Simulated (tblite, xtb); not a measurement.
C$_{3}$H$_{6}$Cl, charge -1, singlet, at the geometry of the source list. Base run: GFN1-xTB run with xtb 6.7.1.

Geometry (Å):
```xyz
10

C      0.0498    -0.6841     0.0000
C      1.5227    -0.2870     0.0000
C     -0.8428     0.5411     0.0000
H     -0.1791    -1.2939     0.8792
H     -0.1791    -1.2939    -0.8792
Cl    -2.5756     0.0979     0.0000
H      1.7720     0.3059    -0.8847
H      1.7720     0.3059     0.8847
H     -0.6700     1.1540     0.8865
H     -0.6700     1.1540    -0.8865
```
Charge -1, spin multiplicity 1.
All else is at xtb's defaults.
Base energy -13.97263 Eh.

Programs used: tblite, xtb; a row that names a program was run with it.

Each row names what was changed in the base input (with any setting that the change needs).

| change | ΔE vs base (kJ/mol) | HOMO-LUMO gap (eV) | G_solv (kcal/mol) | SCF cycles |
|---|---|---|---|---|
| base | 0.00 | 2.14 | - | 10 |
| program = tblite; method = gfn1; option = (--alpb, water) | -191.6 | - | - | - |
| alpb = water | -190.4 | 2.45 | -46.01 | 10 |
| program = tblite; method = gfn1; option = (--etemp, 2000) | -0.13 | - | - | - |
| alpb = chcl3 | -199.7 | 2.47 | -48.14 | 10 |
| gbsa = water | -225.5 | 2.61 | -54.69 | 10 |
| program = tblite; method = gfn1; option = (--efield, 0,0,0.1) | -0.16 | - | - | - |
| etemp = 10000 | -69.4 | 3.19 | - | 10 |
| alpb = dmf | -201.3 | 2.43 | -48.47 | 10 |
| alpb = acetone | -188.7 | 2.38 | -45.43 | 11 |

ALPB and GBSA are two models with their own fitted parameters for each solvent, which aren't always the measured dielectric constant.
